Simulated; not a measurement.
Species: C₄H₆, SMILES `C1=CCC1` (charge 0, multiplicity 1).

Problem. Give a relaxed geometry from B3LYP-D3(BJ)/def2-TZVP run with an electronic-structure code.

Solution. Cyclobutene has a rigid, planar ring and a single conformer; this is the end point of its relaxation.
Z-matrix (Å, degrees):
```
C
H 1 1.0922
H 1 1.0922 2 108.66
C 1 1.5156 2 115.88 3 -132.52
C 4 1.3351 1 94.43 2 -115.46
H 4 1.0825 5 133.53 1 -180.00
H 5 1.0825 4 133.53 6 0.00
C 5 1.5156 7 132.03 4 -180.00
H 8 1.0922 5 115.88 7 -64.54
H 8 1.0922 9 108.66 5 -132.52
```
